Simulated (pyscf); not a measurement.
cyclopropane (SMILES C1CC1) + water (H₂O) → H₃C–CH₂–CH₂–OH, a concerted two-bond exchange (singlet surface; C–C, H–O broken, C–O, C–H formed). Single points on ωB97X-D3(BJ)/def2-SVP structures (PySCF, gas phase). MP2 and CC: frozen core, UHF for open shells. ΔMP2 is the change of the MP2 total energy from the triple- to the quadruple-zeta basis. Energies in eV from the separated reactants.

Small-basis levels: PySCF, no dispersion term, spherical d functions. AM1 to PM7: differences of heats of formation from MOPAC. Cost: rough CPU time at the saddle relative to B3LYP/6-31G*, from one job on a shared machine.

```
level                             barrier  reaction energy        cost
--------------------------------  -------  ---------------  ----------
HF/STO-3G                            5.47            -2.18        0.04
HF/3-21G                             3.66            -1.52        0.06
MP2/6-31G*                           3.88            -1.01        0.10
SVWN5/6-31G*                         2.56            -1.47         1.0
PBE/6-31G*                           2.88            -1.20           1
B3LYP/3-21G                          2.39            -1.74         0.7
B3LYP/LANL2DZ                        2.97            -1.16         0.8
M06-2X/6-31G*                        3.62            -1.16           2
B3LYP/6-311+G**                      3.46            -0.81           1
AM1                                  3.68            -1.24           –
PM3                                  3.45            -1.19           –
PM7                                  2.97            -0.72           –
CCSD(T)/def2-TZVPP + ΔMP2(QZVPP)     3.66            -0.83           –
```

Against the last row the barrier runs from -1.27 (B3LYP/3-21G) to +1.80 eV (HF/STO-3G). CCSD(T)/def2-TZVPP + ΔMP2(QZVPP) has limits of its own. From the product side, •H₂C–CH₃ + •H₂C–OH lies, by one bond made or cut, 0.51 eV under this saddle at ωB97M-D3(BJ). The same reactants have a lower saddle, for swapping a hydrogen between water and a ring carbon, which gives cyclopropane + H₂O back (barrier +3.15 eV at ωB97M-D3(BJ), against +3.55 eV here). cyclopropane lies 0.28 eV over its isomer H₂C=CH–CH₃ (electronic energy, ωB97M-D3(BJ)). This is the saddle that the search found; another between the same sides may lie lower. The CCSD(T) − MP2 part came from the unnamed code, without density fitting, on the same reference.
